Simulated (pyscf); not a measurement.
**Four-centre exchange: O=V(Cl)(Cl)–Cl + NH₃ -> H₂N–V(=O)(Cl)–Cl + HCl**

Gas phase, singlet surface, charge 0. Bonds broken: V2–Cl3, N6–H7. Bonds formed: V2–N6, Cl3–H7. PySCF, gas phase, ωB97X-D3(BJ)/def2-SVP geometries.

Transition state (Å):

```xyz
9

O     -0.2934    -0.0383     1.4996
V     -1.1213    -0.1929     0.2383
Cl     0.8918    -1.8359    -0.8227
Cl    -2.7056     1.2491     0.4473
Cl    -2.2404    -2.0294     0.2113
N     -0.1717     0.7081    -1.1632
H      0.6264    -0.5274    -1.2920
H     -0.7440     0.9766    -1.9662
H      0.3952     1.5052    -0.8700
```

One imaginary mode, 633i cm⁻¹; descent along it reached the two sides named, in the forms told below.

```
bond    change  reactant side (Å)  saddle  product side
------  ------  -----------------  ------  ------------
V2–Cl3  breaks              2.217     2.8           3.6
N6–H7   breaks              1.021   1.477           3.3
V2–N6    forms              2.183   1.918         1.767
Cl3–H7   forms                2.7   1.415         1.293
```

Electronic energies relative to the separated reactants (eV):

| level | barrier | reaction energy | reverse barrier |
|---|---|---|---|
| ωB97X-D3(BJ)/def2-TZVP | 0.86 | +0.36 | 0.50 |
| PBE/def2-TZVP | 0.81 | +0.40 | 0.41 |
| r²SCAN/def2-TZVP | 0.81 | +0.40 | 0.41 |
| B3LYP-D3(BJ)/def2-TZVP | 0.86 | +0.36 | 0.50 |
| PBE0-D3(BJ)/def2-TZVP | 0.79 | +0.35 | 0.44 |
| M06-2X/def2-TZVP | 0.83 | +0.28 | 0.55 |
| ωB97M-D3(BJ)/def2-TZVP | 0.89 | +0.27 | 0.62 |
| HF/def2-TZVP | 1.48 | +0.25 | 1.23 |

With ωB97M-D3(BJ)/def2-TZVP energies and thermal terms (ideal gas, 1 atm, RRHO with modes under 100 cm⁻¹ raised to 100, one conformer, R ln 2 for chiral ones without a mode under 150 cm⁻¹), in eV:

| T (K) | ΔH‡ | ΔG‡ | ΔH | ΔG |
|---|---|---|---|---|
| 298 | 0.77 | 1.22 | +0.18 | +0.18 |
| 600 | 0.79 | 1.67 | +0.21 | +0.17 |
| 900 | 0.83 | 2.10 | +0.24 | +0.14 |
| 1200 | 0.88 | 2.51 | +0.26 | +0.10 |

On the reactant side the descent ends in an adduct with a N–V contact (not fully relaxed), 0.79 eV under the separated species and 1.65 eV under the saddle at ωB97X-D3(BJ)/def2-TZVP. On the product side the descent ends in a complex (not fully relaxed), 0.24 eV under the separated species and 0.74 eV under the saddle at ωB97X-D3(BJ)/def2-TZVP. What is counted as formed (N–V) is already present as a longer contact in the reactant adduct; forming that adduct is a step of its own. This is the saddle that the search found; another between the same sides may lie lower.
